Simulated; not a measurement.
Spin states of hydrogen isocyanide, started from a rough parent molecule geometry. Each multiplicity (1, 3) was relaxed separately, from its own frozen-core CCSD(T)/6-31G geometry; that of the singlet:

```xyz
3

C      1.1224     0.1724    -0.0132
N     -0.0650    -0.0100     0.0006
H     -1.0574    -0.1624     0.0126
```

Charge 0. Energies are electronic, without zero-point terms. Runs at multiplicity 5 are not shown (unconverged, doubtful or too high), so this orders the listed states alone. The multiplicity alone is fixed; the spatial state is the one that the search reached.

### Question
Give the order of the spin states from frozen-core full CI/6-31G (restricted for the singlet, unrestricted otherwise).

### Answer
Singlet < triplet. The singlet lies lowest; the triplet follows 99.6 kcal/mol above it.

```
state    ΔE (kcal/mol)  <S²> of the reference  point group     bonding  Hessian
-------  -------------  ---------------------  -----------  ----------  -------
singlet            0.0                   0.00          C∞v  same bonds  minimum
triplet           99.6                   2.45           Cs  same bonds  minimum
```

- singlet: Bonds (Å): C1–N2 1.202, N2–H3 1.004; angles (°): C1–N2–H3 180.0.
- triplet: Bonds (Å): C1–N2 1.305, N2–H3 1.050; angles (°): C1–N2–H3 115.1.

Full CI is exact only within this basis and frozen core, and gives the lowest state of the symmetry of its starting determinant.
